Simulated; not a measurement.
CH$_{4}$AlF, SMILES `F[CH2][AlH2]`. The species carries charge 0 and has multiplicity 1.

Z-matrix (Å, degrees):
```
C
Al 1 1.981
F 1 1.398 2 112.4
H 1 1.099 2 111.6 3 121.1
H 1 1.099 2 111.6 3 -121.1
H 2 1.589 1 117.1 3 -179.9
H 2 1.583 1 121.0 3 0.1
```

Question: List the harmonic frequencies (cm⁻¹, unscaled) at PBE0-D4/def2-TZVP. (Estimate.)

Answer: the program gave: 123, 200, 441, 479, 625, 694, 777, 1044, 1240, 1273, 1446, 1917, 1943, 3006, 3048.

Question: Is this a minimum?

Answer: Yes, all 15 modes are real.

Question: Give the ideal-gas thermochemistry at 298.15 K and 1 bar (rigid rotor, harmonic oscillator; point group Cs, symmetry number 1).

Answer: Zero-point energy 109.2 kJ/mol; H(298) − E = 124.8 kJ/mol; entropy 292.3 J/(mol·K), of which translation 160.3, rotation 99.2, vibration 32.8; G(298) − E = 37.7 kJ/mol.

Wall-clock times of runs on this molecule (7 atoms): PBE0-D4/def2-TZVP relaxation, 11 s; PBE0-D4/def2-TZVP vibrational analysis, 45 s. They ran on 2 threads of Arm Neoverse V1. The hosts were shared, so the times are rough. The program was a development build.
